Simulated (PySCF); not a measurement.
A species of formula C5H10 has this rotational fingerprint, computed with PBE0-D3(BJ)/def2-SVP geometry optimisation, gas phase (PySCF):

| Quantity | Value |
| --- | --- |
| Rotational constants | A = 17135, B = 2092, C = 2038 MHz |
| Dipole components | \|μa\| = 0.05 D, \|μb\| = 0.00 D, \|μc\| = 0.03 D |
| Inertial defect | -23.11 u·Å² |
| κ | -0.99 |

Question: Which candidate fits, each taken in the one conformer that was computed?
A. `C[C@@H]1C[C@@H]1C`
B. `[CH3:1]/[CH:2]=[CH:3]/[CH2:4][CH3:5]` with C2–C3–C4–C5 -118° (trans-2-pentene)
C. `[CH2:1]=[CH:2][CH:3]([CH3:4])[CH3:5]` with C1–C2–C3–C4 -118° (3-methyl-1-butene)

Answer: B. It is C/C=C/CC, a near-prolate asymmetric top, point group C1. The candidates at the same level (rigid rotor, commonest isotopes):

| SMILES | A (MHz) | B (MHz) | C (MHz) | μa (D) | μb (D) | μc (D) | Δ (u·Å²) | point group | rotor |
| --- | --- | --- | --- | --- | --- | --- | --- | --- | --- |
| C/C=C/CC | 17135 | 2092 | 2038 | 0.05 | 0.00 | 0.03 | -23.11 | C1 | near-prolate asymmetric top |
| C[C@@H]1C[C@@H]1C | 7139 | 4443 | 3341 | 0.00 | 0.11 | 0.06 | -33.27 | Cs | asymmetric top |
| C=CC(C)C | 7542 | 3550 | 2746 | 0.34 | 0.00 | 0.03 | -25.29 | Cs | asymmetric top |

`C=CC(C)C` has B 70 % too high; `C[C@@H]1C[C@@H]1C` has B 112 % too high. No structure here is proved a minimum.

Timing: 3 timed runs behind this (PBE0-D3(BJ)/def2-SVP geometry optimisation; inputs of 15 atoms) took 22 to 47 s of wall time each, on one thread of Intel Xeon Platinum 8488C (where recorded). Some hosts were shared, so the times are rough.
